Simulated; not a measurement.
The input, for the program:

```yaml
crystal:
  periodic: [false, false, false]
  atoms:
    - {symbol: Al, position_ang: [0.000000, 0.063429, 0.000000]}
    - {symbol: H, position_ang: [0.000000, 0.251062, -1.721830]}
    - {symbol: H, position_ang: [0.000000, 0.251070, 1.721829]}
    - {symbol: H, position_ang: [0.000000, -2.200052, 0.000005]}
basis:
  gaussian: {orbitals: 6-31G, point_charges: [{charge: -1.00, position_ang: [2.768, -0.166, 0.059]}]}
total_charge: 1
magnetization: {spin_polarized: true, initial_magnetization: 1}
hamiltonian: {xc: {name: r2SCAN}}
correlation: {method: ccsdt_q, electrons: outside_noble_gas}
scf: {lower_state_search: light}
output: {forces: true}
```

```sh
$ dft run in.yaml --threads 1 --pin off --events-out ev --progress --plain --max-ram 2393MiB
```

The program prints:

```
400 factors; integrals over basis functions are off by at most 9.5e-8 eV
mean field evaluation 1: about -6637.2087 eV, gradient 7.7e0 eV
mean field evaluation 2: about -6637.2045 eV, gradient 7.7e0 eV
mean field evaluation 4: about -6637.8895 eV, gradient 5.5e-1 eV
mean field evaluation 8: about -6637.8936 eV, gradient 1.0e-2 eV
mean field evaluation 16: about -6637.8936 eV, gradient 7.5e-6 eV
mean field -6637.89364657 eV, -243.9380921856 hartree, gradient 7.5e-6 eV, S^2 0.754131; 1 other end points of the search recorded, 0 dependent functions left out
5 core orbitals not correlated: weight in the atoms' cores, before any rotation towards them, 1.000 or more for the frozen orbitals, at most 0.000 for the correlated occupied ones
reference -6624.03883021 eV, -243.4289370756 hartree; 3, 2 occupied and 11, 12 virtual orbitals, 400 factors
second order -0.99154174 eV of doubles, -0.14833210 eV of singles
cycle   1  -1.42504827 eV  change   -2.9e-1 eV  update   5.7e-2
cycle   2  -1.61191343 eV  change   -1.9e-1 eV  update   2.7e-2
cycle   3  -1.62387035 eV  change   -1.2e-2 eV  update   7.8e-3
cycle   4  -1.63104509 eV  change   -7.2e-3 eV  update   4.0e-3
cycle   5  -1.63217896 eV  change   -1.1e-3 eV  update   1.6e-3
cycle   6  -1.63196254 eV  change    2.2e-4 eV  update   5.5e-4
cycle   7  -1.63228251 eV  change   -3.2e-4 eV  update   2.9e-4
cycle   8  -1.63238748 eV  change   -1.0e-4 eV  update   1.3e-4
cycle   9  -1.63234454 eV  change    4.3e-5 eV  update   5.2e-5
cycle  10  -1.63236360 eV  change   -1.9e-5 eV  update   1.7e-5
cycle  11  -1.63236457 eV  change   -9.7e-7 eV  update   6.8e-6
cycle  12  -1.63236561 eV  change   -1.0e-6 eV  update   3.0e-6
cycle  13  -1.63236326 eV  change    2.4e-6 eV  update   1.3e-6
cycle  14  -1.63236347 eV  change   -2.2e-7 eV  update   7.2e-7
cycle  15  -1.63236376 eV  change   -2.9e-7 eV  update   3.8e-7
perturbative correction -0.00086875 eV, -0.0000319259 hartree
the calculation of the forces begins
Total energy: -6625.67206272 eV, -243.4889572633 hartree
Atom 0 at     0.000000     0.063429     0.000000 Å, force     3.007927     0.378560     0.063710 eV/Å
Atom 1 at     0.000000     0.251062    -1.721830 Å, force    -0.294097    -0.195412     1.329208 eV/Å
Atom 2 at     0.000000     0.251070     1.721829 Å, force    -0.311780    -0.193488    -1.331265 eV/Å
Atom 3 at     0.000000    -2.200052     0.000005 Å, force     0.033002    -0.123434     0.001250 eV/Å
Dipole moment:     0.219083    -0.074737     0.007396 e Å
```

Forces (eV/Å):
```
Al   3.008  0.379  0.064
H   -0.294 -0.195  1.329
H   -0.312 -0.193 -1.331
H    0.033 -0.123  0.001
```

Ran on 1 thread of Intel Xeon, shared host: 14 s wall, 0.12 GiB peak host memory.
